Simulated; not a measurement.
Input:

Input:
```yaml
crystal:
  periodic: [false, false, false]
  atoms:
    - {symbol: C, position_ang: [0.76197714, 0.16421155, 0.12929809]}
    - {symbol: C, position_ang: [-0.50086338, -0.15732525, -0.14166660]}
    - {symbol: H, position_ang: [-1.56668253, -0.04131782, 0.07421100]}
basis:
  gaussian:
    orbitals: cc-pVQZ
total_charge: 1
magnetization: {spin_polarized: false}
correlation: {method: ccsd_t, electrons: outside_noble_gas}
```

Q: Which total energy does the run end on?

A: -76.03126 Eh (CCSD(T)/cc-pVQZ). This is singlet C2H+ on a restricted reference, at the bent geometry given; the ion's ground state is a triplet. The reference is a saddle point of the Hartree–Fock energy and the T1 diagnostic is 0.18, far outside the single-reference range, so the value is not a reliable energy for the ion. The restricted solution that is a minimum (T1 = 0.018) gives a higher CCSD(T) energy, -76.00428 Eh. The basis has 140 functions. The run takes around 50 core-seconds (rough).
